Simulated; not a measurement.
# Cubic ReO3

Level of theory: PBE (plane waves, PAW).

Run with plane-wave cutoff 520 eV, 14×14×14 k mesh, Fermi–Dirac smearing 0.05 eV, no spin polarisation, scalar-relativistic PAW data made under PBE.

Cell (relaxed at this level):

```
CELL_PARAMETERS angstrom
      3.77479     0.00000     0.00000
      0.00000     3.77479     0.00000
      0.00000     0.00000     3.77479
ATOMIC_POSITIONS crystal
  Re 0.00000 0.00000 0.00000
  O  0.50000 0.00000 0.00000
  O  0.00000 0.50000 0.00000
  O  0.00000 0.00000 0.50000
```

- bulk modulus = 242 GPa
- band gap = zero (no gap)
- pressure derivative B′ of the bulk modulus = 4.6

Spin–orbit coupling is not included.

Computed values are for the static lattice.

It cost around 60 core-seconds (rough) of CPU time.

The program is a quantum-chemistry and plane-wave code.
